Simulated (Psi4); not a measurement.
# C2H4N+ (SMILES CC#[NH+]): PBE/6-31+G(d,p) (spherical functions, sweep point 5)

What is the vertical ionisation energy of C2H4N+ at PBE/6-31+G** (spherical functions, sweep point 5)? 

Program for the calculation: Psi4 1.11.

## (1) The structure to begin with

The species is C2H4N+ (7 atoms), meant as a singlet with charge +1. As SMILES, `CC#[NH+]`. The coordinates come from a GFN2-xTB relaxation.

Bond lengths: C1–C2 1.386 Å, C2–N3 1.148 Å, C1–H4 1.095 Å, C1–H5 1.095 Å, C1–H6 1.095 Å, N3–H7 1.002 Å. Angles: C1–C2–N3 179.8°, C2–C1–H4 110.0°, C2–C1–H5 110.2°, C2–C1–H6 110.2°, C2–N3–H7 179.6°, H4–C1–H5 108.8°, H4–C1–H6 108.8°, H5–C1–H6 108.8°.

## (2) A single-point energy at PBE/6-31+G(d,p) (spherical functions, sweep point 5)

input.dat

```
memory 1600 MB

molecule system {
  1 1
  C     -0.685640     0.519420    -0.277750
  C      0.367920    -0.273690     0.149730
  N      1.239250    -0.933880     0.500800
  H     -1.494910    -0.109310    -0.664790
  H     -0.352000     1.194970    -1.072680
  H     -1.070300     1.117170     0.555560
  H      1.995680    -1.514690     0.809120
  symmetry c1
}

set globals {
  puream               true
  scf_type             pk
  dft_radial_points    99
  dft_spherical_points 590
}

e = energy('pbe/6-31+G**')
```

On the command line:

```sh
$ psi4 -n 1 input.dat output.dat
```

output.dat:

```text
[...]
  Running in c1 symmetry.
[...]
  Nuclear repulsion =   66.184252515091089
[...]
  Multiplicity = 1
[...]
  Nalpha       = 11
  Nbeta        = 11
[...]
    Number of basis functions: 74
[...]
   @RKS iter   1:  -132.62853240004125    9.11284e-02   9.88941e-03 DIIS/ADIIS
[...]
   @RKS iter   9:  -132.89627429321351   -3.33534e-09   5.79102e-08 DIIS
[...]
    Orbital Energies [Eh]
    ---------------------
    Doubly Occupied:
       1A    -14.326566     2A    -10.266528     3A    -10.157676
       4A     -1.153332     5A     -0.965625     6A     -0.853112
       7A     -0.695255     8A     -0.660692     9A     -0.660634
      10A     -0.578925    11A     -0.578906
[...]
  @RKS Final Energy:  -132.89627429321351
   => Energetics <=
    Nuclear Repulsion Energy =             66.1842525150910888
    One-Electron Energy =                -302.9480972852286413
    Two-Electron Energy =                 122.6213027440327608
    DFT Exchange-Correlation Energy =     -18.7537322671087274
    Empirical Dispersion Energy =           0.0000000000000000
    VV10 Nonlocal Energy =                  0.0000000000000000
    Total Energy =                       -132.8962742932135086
[...]
 Multipole Moments:
 ------------------------------------------------------------------------------------
     Multipole            Electronic (a.u.)      Nuclear  (a.u.)        Total (a.u.)
 ------------------------------------------------------------------------------------
 L = 1.  Multiply by 2.5417464519 to convert [e a0] to [Debye]
 Dipole X            :          2.1338940           -1.9917418            0.1421522
 Dipole Y            :         -1.6037232            1.4888568           -0.1148664
 Dipole Z            :          0.8647746           -0.8056220            0.0591526
 Magnitude           :                                                    0.1920953
[...]
```

It took 6.3 s on 1 thread of AMD EPYC 9R45 (Zen 5), shared host; peak memory 1 GiB.

## (3) Doublet [C2H4N]2+ at the same level

c2h4n.inp

```
memory 1600 mb

molecule geom {
  2 2
  C     -0.685640     0.519420    -0.277750
  C      0.367920    -0.273690     0.149730
  N      1.239250    -0.933880     0.500800
  H     -1.494910    -0.109310    -0.664790
  H     -0.352000     1.194970    -1.072680
  H     -1.070300     1.117170     0.555560
  H      1.995680    -1.514690     0.809120
  symmetry c1
}

set basis 6-31+G**
set reference uks
set puream true
set scf_type pk
set dft_radial_points 99
set dft_spherical_points 590
set maxiter 150

E = energy('pbe')
print_variables()
```

On the command line:

```sh
$ psi4 -i c2h4n.inp -o c2h4n.out -n 1
```

c2h4n.out:

```text
[...]
  Running in c1 symmetry.
[...]
  Nuclear repulsion =   66.184252515091089
[...]
  Multiplicity = 2
[...]
  Nalpha       = 11
  Nbeta        = 10
[...]
    Number of basis functions: 74
[...]
   @UKS iter   1:  -132.03553175118788    6.84129e-01   7.08689e-03 DIIS/ADIIS
[...]
   @UKS iter  17:  -132.17442401666167   -3.99595e-08   5.22765e-07 DIIS
[...]
   @S^2 Observed:                7.561181367E-01
[...]
    Orbital Energies [Eh]
    ---------------------
    Alpha Occupied:
       1A    -14.675240     2A    -10.589446     3A    -10.478326
       4A     -1.488326     5A     -1.276053     6A     -1.155044
       7A     -1.003374     8A     -0.984562     9A     -0.959840
      10A     -0.913263    11A     -0.880660
    Alpha Virtual:
      12A     -0.605420    13A     -0.585961    14A     -0.429539
      15A     -0.388038    16A     -0.338165    17A     -0.329241
      18A     -0.321442    19A     -0.310863    20A     -0.282857
      21A     -0.277296    22A     -0.243681    23A     -0.216498
      24A     -0.213332    25A     -0.140372    26A     -0.133200
[...]
  @UKS Final Energy:  -132.17442401666167
   => Energetics <=
    Nuclear Repulsion Energy =             66.1842525150910888
    One-Electron Energy =                -295.7808828517551092
    Two-Electron Energy =                 115.8083919448345114
    DFT Exchange-Correlation Energy =     -18.3861856248321587
    Empirical Dispersion Energy =           0.0000000000000000
    VV10 Nonlocal Energy =                  0.0000000000000000
    Total Energy =                       -132.1744240166616748
[...]
 Multipole Moments:
 ------------------------------------------------------------------------------------
     Multipole            Electronic (a.u.)      Nuclear  (a.u.)        Total (a.u.)
 ------------------------------------------------------------------------------------
 L = 1.  Multiply by 2.5417464519 to convert [e a0] to [Debye]
 Dipole X            :          1.6960469           -1.9917418           -0.2956948
 Dipole Y            :         -1.3903642            1.4888568            0.0984926
 Dipole Z            :          0.6823453           -0.8056220           -0.1232767
 Magnitude           :                                                    0.3351617
[...]
```

Run time: 15 s. Hardware: 1 thread of AMD EPYC 9R45 (Zen 5), shared host; peak memory 1 GiB.

## (4) What came out

Level: PBE/6-31+G** (spherical functions, sweep point 5).

```
                                             quantity          value
                         singlet C2H4N+: total energy  -132.89627 Eh
                          singlet C2H4N+: HOMO energy      -15.75 eV
                          singlet C2H4N+: LUMO energy       -7.96 eV
                        singlet C2H4N+: HOMO–LUMO gap        7.79 eV
                      doublet [C2H4N]2+: total energy  -132.17442 Eh
doublet [C2H4N]2+: HOMO energy (highest over α and β)      -23.67 eV
 doublet [C2H4N]2+: LUMO energy (lowest over α and β)      -23.53 eV
                              doublet [C2H4N]2+: ⟨S²⟩          0.756
 vertical ionisation energy (to the doublet dication)      19.643 eV
```

The vertical ionisation energy comes to 19.64 eV (453 kcal/mol). The negative HOMO energy of the first species, 15.75 eV, lies 3.89 eV below that difference.
